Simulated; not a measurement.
in.yaml

```yaml
crystal:
  periodic: [false, false, false]
  atoms:
    - {symbol: As, position_ang: [0.000000, 0.000000, 0.000000]}
    - {symbol: H, position_ang: [0.000000, 0.000000, 3.696000]}
basis:
  gaussian: {orbitals: def2-TZVP}
total_charge: 1
magnetization: {spin_polarized: false, initial_magnetization: 3}
correlation: {method: sc_nevpt2, electrons: outside_noble_gas, active_space: {window: {electrons: 5, orbitals: 5}, states: [{multiplicity: 4, weights: [-1, 1]}]}}
```

```sh
$ dft run in.yaml --threads 1 --pin off --events-out ev --progress --plain --max-ram 2393MiB
```

Q: One thing in this input was set wrong on purpose, beside settings that are merely unusual. What is the gravest fault, and what does the program do?

A: Impossible set of states or weights. How the run ends: refused.
```
Error: set 0 asks for 2 states and needs as many positive weights; it has [-1.0, 1.0]
```

Run time: the run behind this (2 atoms in its input) lasted 0.03 s of wall time on one thread of Intel Xeon 6975P-C. The host was shared, so the time is rough. The program was a development build.
